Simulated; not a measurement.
## Tetragonal perovskite KNbO3 (high-temperature phase)

Computed with HSE06 (plane waves, PAW).

Settings: plane-wave cutoff 460 eV, 6×6×6 k mesh, Fermi–Dirac smearing 0.01 eV, no spin polarisation, scalar-relativistic PAW data made under PBE.

Cell (relaxed with PBEsol):

KNbO₃ is modelled in the tetragonal space group P4mm (No. 99), Pearson symbol tP5. Cell: a = b = 3.9696 Å, c = 4.0672 Å, α = β = γ = 90.00°. K on 1b has 12 O at 2.771–2.914 Å (cuboctahedral). Nb on 1a is coordinated by 1 O at 1.859 Å and 4 O at 1.991 Å and 1 O at 2.208 Å (octahedral). O1 on 2c sees 2 Nb at 1.991 Å and 2 K at 2.771 Å and 2 K at 2.914 Å (octahedral). O2 on 1a is coordinated by 1 Nb at 1.859 Å and 1 Nb at 2.208 Å and 4 K at 2.809 Å (octahedral). (Neighbours: up to the widest gap in distance over summed covalent radii, below 1.35, at either atom; cation-cation and far metal-metal contacts left out.)

| Item | Result |
|---|---|
| band gap | 2.91 eV (on the SCF k mesh) |
| smallest direct gap on the k points sampled | 3.82 eV |

Note: held by symmetry at 0 K, a high-temperature phase can be a saddle point; cell and atoms aren't relaxed at this level (largest force component 0.44 eV/Å, pressure -0.7 GPa).

Spin–orbit coupling is not included.

Computed values are for the static lattice.

The program is a code for electronic structure.
